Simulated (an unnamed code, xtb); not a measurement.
Noncovalent pair: H2O (SMILES O) (first 3 atoms) with CH4O (SMILES CO); geometry from B3LYP-D3(BJ)/def2-TZVP, rigid monomers moved along the line of their centres of mass till O1···H9 is 2.20 Å.
(charge 0, multiplicity 1):
```
atom    x (Å)    y (Å)    z (Å)
----  -------  -------  -------
O      0.1449  -0.0084  -0.1527
H     -0.3232  -0.7063  -0.6240
H     -0.1457   0.8188  -0.5522
C      0.6466  -0.2644   3.7264
O     -0.5196  -0.0763   2.9482
H      1.1486  -1.2138   3.5024
H      0.3429  -0.2801   4.7735
H      1.3721   0.5478   3.5935
H     -0.2664  -0.0618   2.0126
```

Interaction energies are E(AB) − E(A) − E(B) at the monomers' geometry in the complex; basis-set methods are counterpoise corrected.

Correlated levels freeze the cores. CBS(a, b) extrapolates the correlation energy as X⁻³ and adds the Hartree–Fock energy of set b.

Codes used: the unnamed code with Gaussian orbitals; xtb for the GFN methods. Each number belongs to the level named beside it.

Problem. What interaction energy does MP2/aug-cc-pVDZ give?

Solution. -185 meV

Problem. Give the interaction energy at the level GFN2-xTB.

Solution. -174 meV

Problem. What interaction energy does MP2/CBS(aug-cc-pVDZ, aug-cc-pVTZ) + ΔCCSD(T)/aug-cc-pVDZ give?

Solution. -195 meV
